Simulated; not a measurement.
Input for the program: R-CCSD(T)/aug-cc-pVDZ on C3H6O (SMILES CC(C)=O) with ghost functions.

Input:
```yaml
crystal:
  periodic: [false, false, false]
  atoms:
    - {symbol: C, position_ang: [0.31886774, 1.27053332, 3.54200939]}
    - {symbol: C, position_ang: [0.15799575, -0.21876504, 3.71036387]}
    - {symbol: C, position_ang: [0.51551832, -0.79577064, 5.05719543]}
    - {symbol: O, position_ang: [-0.24580143, -0.93181672, 2.81311604]}
    - {symbol: H, position_ang: [1.26383674, 1.60760669, 3.97264691]}
    - {symbol: H, position_ang: [0.25121249, 1.55384947, 2.49420682]}
    - {symbol: H, position_ang: [-0.47913419, 1.77138903, 4.09851256]}
    - {symbol: H, position_ang: [0.21181326, -1.83816141, 5.11534317]}
    - {symbol: H, position_ang: [1.59701468, -0.72412217, 5.20290613]}
    - {symbol: H, position_ang: [0.04952004, -0.21947195, 5.85938163]}
basis:
  gaussian:
    orbitals: aug-cc-pVDZ
    ghost_atoms:
      - {symbol: O, position_ang: [-0.71713349, 0.58540542, 0.45083050]}
      - {symbol: H, position_ang: [-0.62531740, -0.06651684, 1.16799908]}
      - {symbol: H, position_ang: [-0.58808702, 0.09518473, -0.36621523]}
magnetization: {spin_polarized: false}
correlation: {method: ccsd_t, electrons: outside_noble_gas}
scf: {lower_state_search: off}
```

Program output:

```
WARN dft: RAYON_NUM_THREADS=2 ignored (pool sized by the plan → 2); use --threads N
Functional definition: HF
these checks for a lower state are left out or cut short: stability, starts, cluster_reference, orbital_swaps, neighbouring_geometries, increment
integrals: 0.77 GiB planned
1733 factors; integrals over basis functions are off by at most 1.0e-3 eV
mean field: 0.60 GiB planned
mean field evaluation 1: about -5220.2268 eV, gradient 4.0e1 eV
mean field evaluation 2: about -5220.2281 eV, gradient 4.0e1 eV
mean field evaluation 4: about -5224.1801 eV, gradient 5.4e0 eV
mean field evaluation 8: about -5224.2778 eV, gradient 4.5e-1 eV
mean field -5224.27953529 eV, -191.9887317780 hartree, gradient 1.9e-6 eV, S^2 0.000000; 0 other end points of the search recorded, 0 dependent functions left out
4 core orbitals not correlated
reference -5224.27953529 eV, -191.9887317780 hartree; 12, 12 occupied and 171, 171 virtual orbitals, 1733 factors
second order -17.07356770 eV of doubles, -0.00000000 eV of singles
coupled cluster: 2.41 GiB planned
cycle   1  -17.52666883 eV  change   -4.5e-1 eV  update   1.0e-1
cycle   2  -17.99590947 eV  change   -4.7e-1 eV  update   3.2e-2
cycle   3  -18.13217548 eV  change   -1.4e-1 eV  update   1.8e-2
cycle   4  -18.12790421 eV  change    4.3e-3 eV  update   4.5e-3
cycle   5  -18.12715388 eV  change    7.5e-4 eV  update   2.0e-3
cycle   6  -18.12766460 eV  change   -5.1e-4 eV  update   6.9e-4
cycle   7  -18.12747616 eV  change    1.9e-4 eV  update   2.6e-4
cycle   8  -18.12741032 eV  change    6.6e-5 eV  update   9.4e-5
cycle   9  -18.12743530 eV  change   -2.5e-5 eV  update   3.6e-5
cycle  10  -18.12745184 eV  change   -1.7e-5 eV  update   1.2e-5
perturbative correction -0.63990934 eV, -0.0235162344 hartree
Total energy: -5243.04689647 eV, -192.6784195805 hartree
Checks for a lower state left out: stability, starts, cluster_reference, orbital_swaps, neighbouring_geometries, increment
```

The run converged.

Cost: very roughly 2.3 core-minutes.
